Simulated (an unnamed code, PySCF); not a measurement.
Molecule: sum formula HOF2, net charge 1, singlet state. It need not be the lowest isomer of its formula. 
Geometry from a B3LYP-D3(BJ)/def2-TZVP (unnamed code) optimisation:
SMILES: F[OH+]F
```xyz
4

F     -0.0223     1.1178    -0.2910
O      0.1853    -0.0026     0.5040
F     -0.0746    -1.1175    -0.2833
H     -0.6103     0.0182     1.1366
```
Charge +1, spin multiplicity 1.

Total electronic energies in hartree. Valence correlation only, unless marked. No spin-orbit coupling. No relativistic terms. FCI takes restricted orbitals. CBS marks a two-point X^-3 extrapolation of the correlation energy; Hartree-Fock from the larger set.

```json
[
 {"level": "HF/cc-pVTZ", "program": "unnamed code", "energy (Eh)": "-273.74070"},
 {"level": "r2SCAN-D4/def2-TZVPD", "program": "unnamed code + dftd4", "energy (Eh)": "-274.85706"},
 {"level": "B3LYP/def2-TZVPD", "program": "PySCF", "energy (Eh)": "-274.96574"},
 {"level": "PBE0/def2-SVP", "program": "unnamed code", "energy (Eh)": "-274.34933"},
 {"level": "BHLYP/def2-TZVPD", "program": "unnamed code", "energy (Eh)": "-274.83434"},
 {"level": "TPSSh-D4/def2-TZVPD", "program": "PySCF + dftd4", "energy (Eh)": "-274.96998"},
 {"level": "RPA@PBE/cc-pVTZ", "program": "unnamed code", "energy (Eh)": "-274.84470"},
 {"level": "MP2/cc-pVDZ", "program": "unnamed code", "energy (Eh)": "-274.22589"},
 {"level": "RI-MP2/cc-pVTZ", "program": "unnamed code", "energy (Eh)": "-274.49821"},
 {"level": "SCS-MP2/6-31G*", "program": "unnamed code", "energy (Eh)": "-274.15110"},
 {"level": "SCS-MP2/cc-pVDZ", "program": "unnamed code", "energy (Eh)": "-274.21201"},
 {"level": "CCSD/cc-pVTZ", "program": "unnamed code", "energy (Eh)": "-274.50658"},
 {"level": "CCSD/CBS(cc-pVTZ,cc-pVQZ)", "program": "unnamed code", "energy (Eh)": "-274.6285"},
 {"level": "FCI/STO-3G", "program": "unnamed code", "energy (Eh)": "-270.20493"},
 {"level": "CCSD(T)/CBS(cc-pVTZ,cc-pVQZ)", "program": "unnamed code", "energy (Eh)": "-274.6646"}
]
```

Totals of different functionals don't rank their quality; only differences between species are comparable.
